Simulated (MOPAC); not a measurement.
MOPAC input (AM1):

```
AM1 FORCE THERMO(298,298) PRECISE LET CHARGE=1 GEO-OK AUX(PRECISION=9) THREADS=1
CH3

C    -0.00000000 1    0.00000002 1   -0.00000000 1
H    -0.01012045 1    1.10842190 1   -0.02101147 1
H     0.96485471 1   -0.54590527 1   -0.01363856 1
H    -0.95473425 1   -0.56251672 1    0.03465003 1
```

From the last part of the output:

```
     H    4   4.839898   0.494435   0.494433   5.176434

          HEAT OF FORMATION =     252.344135 KCALS/MOLE

          ZERO POINT ENERGY      18.704 KCAL/MOL

           NORMAL COORDINATE ANALYSIS (Total motion = 1 Angstrom)

   Root No.       1         2         3         4         5         6

                 1 E'      1 E'      1 A2"     1 A1'     2 E'      2 E'

                1289.6    1289.6    1356.7    3046.0    3050.7    3050.7

           1   -0.0174   -0.0530    0.0000   -0.0000   -0.0573   -0.0131
           2   -0.0542    0.0170    0.0000   -0.0000    0.0128   -0.0584
           3   -0.0000   -0.0000   -0.0774    0.0000   -0.0000   -0.0000
           4   -0.0119   -0.0364   -0.0000    0.3333    0.4702    0.1076
           5    0.4676   -0.1465   -0.0000   -0.0000    0.0034   -0.0156
           6    0.0000   -0.0000    0.3075    0.0000    0.0000   -0.0000
           7    0.3280    0.2654   -0.0000   -0.1667    0.1532   -0.1902
           8    0.1590    0.1859   -0.0000    0.2887   -0.2884    0.3079
           9    0.0000    0.0000    0.3075    0.0000   -0.0000    0.0000
          10   -0.1093    0.4024   -0.0000   -0.1667    0.0590    0.2388
          11    0.0189   -0.2417   -0.0000   -0.2887    0.1320    0.4041
          12    0.0000    0.0000    0.3075   -0.0000    0.0000    0.0000

           MASS-WEIGHTED COORDINATE ANALYSIS (NORMAL COORDINATES)

   Root No.       1         2         3         4         5         6

                 1 E'      1 E'      1 A2"     1 A1'     2 E'      2 E'

                1289.6    1289.6    1356.7    3046.0    3050.7    3050.7

           1   -0.0944   -0.2948    0.0000   -0.0000   -0.3167   -0.0710
           2   -0.2948    0.0944    0.0000   -0.0000    0.0710   -0.3167
           3   -0.0000   -0.0000   -0.4485    0.0000   -0.0000   -0.0000
           4   -0.0188   -0.0587   -0.0000    0.5774    0.7532    0.1689
           5    0.7371   -0.2361   -0.0000   -0.0000    0.0055   -0.0244
           6    0.0000   -0.0000    0.5160    0.0000    0.0000   -0.0000
           7    0.5169    0.4278   -0.0000   -0.2887    0.2455   -0.2986
           8    0.2506    0.2997   -0.0000    0.5000   -0.4620    0.4833
           9    0.0000    0.0000    0.5160    0.0000   -0.0000    0.0000
          10   -0.1722    0.6485   -0.0000   -0.2887    0.0945    0.3748
          11    0.0299   -0.3895   -0.0000   -0.5000    0.2114    0.6343
          12    0.0000    0.0000    0.5160   -0.0000    0.0000    0.0000

          DESCRIPTION OF VIBRATIONS

 VIBRATION          2    1E'         ATOM PAIR     ENERGY CONTRIBUTION    RADIAL
 FREQUENCY          1289.65         C 1 -- H 4         +60.1% ( 70.5%)      0.2%
 TRANSITION DIPOLE   0.1980         C 1 -- H 3         +30.5% ( 50.3%)      6.0%
 TRAVEL (Ang.)       0.3175         C 1 -- H 2          +9.4% ( 27.9%)     33.8%
 REDUCED MASS        0.5188
 EFFECTIVE MASS      1.8791
 FORCE CONSTANT      0.5084

 VIBRATION          3    1A2"        ATOM PAIR     ENERGY CONTRIBUTION    RADIAL
 FREQUENCY          1356.72         C 1 -- H 2         +33.3% ( 46.7%)      0.0%
 TRANSITION DIPOLE   0.1473         C 1 -- H 4         +33.3% ( 46.7%)      0.0%
 TRAVEL (Ang.)       0.2664         C 1 -- H 3         +33.3% ( 46.7%)      0.0%
 REDUCED MASS        0.7002
 EFFECTIVE MASS      2.2471
 FORCE CONSTANT      0.7594

 VIBRATION          4    1A1'        ATOM PAIR     ENERGY CONTRIBUTION    RADIAL
 FREQUENCY          3046.05         C 1 -- H 2         +33.3% ( 55.7%)    100.0%
 TRANSITION DIPOLE   0.0000         C 1 -- H 3         +33.3% ( 55.7%)    100.0%
 TRAVEL (Ang.)       0.2567         C 1 -- H 4         +33.3% ( 55.7%)    100.0%
 REDUCED MASS        0.3360
 EFFECTIVE MASS      1.0079
 FORCE CONSTANT      1.8366

 VIBRATION          6    2E'         ATOM PAIR     ENERGY CONTRIBUTION    RADIAL
 FREQUENCY          3050.70         C 1 -- H 4         +59.8% ( 79.4%)     99.3%
 TRANSITION DIPOLE   1.0728         C 1 -- H 3         +36.0% ( 61.6%)     94.0%
 TRAVEL (Ang.)       0.2031         C 1 -- H 2          +4.3% ( 21.2%)     40.3%
 REDUCED MASS        0.5361
 EFFECTIVE MASS      1.6066
 FORCE CONSTANT      2.9394

      SYMMETRY NUMBER FOR POINT-GROUP D3h =  6

          SYSTEM IS A GROUND STATE

 CH3

          MOLECULE IS NOT LINEAR

          THERE ARE  6 GENUINE VIBRATIONS IN THIS SYSTEM
          THIS THERMODYNAMICS CALCULATION IS LIMITED TO
          MOLECULES WHICH HAVE NO INTERNAL ROTATIONS

                    CALCULATED THERMODYNAMIC PROPERTIES
                                          *
   TEMP. (K)   PARTITION FUNCTION   H.O.F.    ENTHALPY  HEAT CAPACITY ENTROPY
                                   KCAL/MOL   CAL/MOLE    CAL/K/MOL  CAL/K/MOL

 298.00  VIB.     0.1005D+01                    20.1665     0.4285     0.0784
         ROT.     0.4558D+02                   888.2803     2.9808    10.5707
         INT.     0.4582D+02                   908.4468     3.4093    10.6491
         TRA.     0.5636D+26                  1480.4672     4.9680    34.0677
         TOT.                      252.344    2388.9139     8.3773    44.7168

   *: NOTE: HEATS OF FORMATION ARE RELATIVE TO THE
            ELEMENTS IN THEIR STANDARD STATE AT 298K
              (=  Standard Enthalpy of Formation).

            Hvib:  Zero-point energy is not included.
                   frequencies of less than zero cm-1 are not included.
            Hrot = (3/2)RT
            Htra = (3/2)RT + pV = (5/2)RT

            Heat capacity is Cp, not Cv

          For more information, see: HTTP://OpenMOPAC.net/Manual/thermochemistry.html

           FORCE CONSTANT IN CARTESIAN COORDINATES (Millidynes/A)

    ATOM   CHEMICAL       X               Y               Z
   NUMBER   SYMBOL  FORCE CONSTANT  FORCE CONSTANT  FORCE CONSTANT

      1       C        8.064037        8.064037        2.619717
      2       H        5.133326        0.594999        0.290397
      3       H        1.729581        3.998745        0.290397
      4       H        1.729581        3.998744        0.290397

 **********************
 *                    *
 * JOB ENDED NORMALLY *
 *                    *
 **********************

 == MOPAC DONE ==
```

The dipole moment of an ion depends on the origin.
